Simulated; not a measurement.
We consider MgSiP₂ (I-42d, No. 122), described by PBEsol (plane waves, PAW).

Settings: plane-wave cutoff 520 eV, 8×8×8 k mesh, Fermi–Dirac smearing 0.01 eV, scalar-relativistic PAW data made under PBE.

The volume scan:

```
V (Å³/atom)  E − E_lowest (meV/atom)  P (GPa)
-----------  -----------------------  -------
19.881                          7.95     3.14
20.295                          1.94     1.53
20.710                          0.00     0.00
21.124                          1.86    -1.42
21.538                          7.21    -2.70
```

**Question.** Estimate the bulk modulus and its pressure derivative from these points.

**Answer.** V0 = 20.708 Å³/atom, B0 = 73.1 GPa, B′ = 2.9 (fit to the energies at full precision).

Shape and atoms are relaxed at each volume.

Note: the relaxation could not lower the start's symmetry, so the cell can be a saddle point above a distorted one.

It cost roughly 12 core-minutes of CPU time.
